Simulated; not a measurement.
bcc Fe, treated with LDA (plane waves, PAW).

Settings: plane-wave cutoff 520 eV, 32×32×32 k mesh, Fermi–Dirac smearing of 0.045 eV width, spin-polarised with parallel moments, scalar-relativistic PAW data made under PBE.

Computed at the level's own relaxed cell.

Hill averages of the elastic tensor: K = 252.5 GPa, G = 120.9 GPa. Volume 10.402 Å³/atom, mean atomic mass 55.845 u.

Task: Work out the density, the sound velocities of a polycrystal and the elastic Debye temperature, and Pugh's ratio at this level.

Result: ρ = 1.66054 × 55.845/10.402 = 8.915 g/cm³. v_l = √[(K + 4G/3)/ρ] = 6.812 km/s and v_t = √(G/ρ) = 3.683 km/s. The mean follows from 3/v_m³ = 1/v_l³ + 2/v_t³: v_m = 4.110 km/s. Θ_D = (ħ/k_B) v_m (6π²/V)^(1/3) = 76.38 K Å s/km × 4.110 × 1.7856 Å⁻¹ = 561 K, counting all atoms of the cell. K/G = 2.09, to be set beside Pugh's rough bound of 1.75 between brittle and ductile metals.

The program is an electronic-structure code.
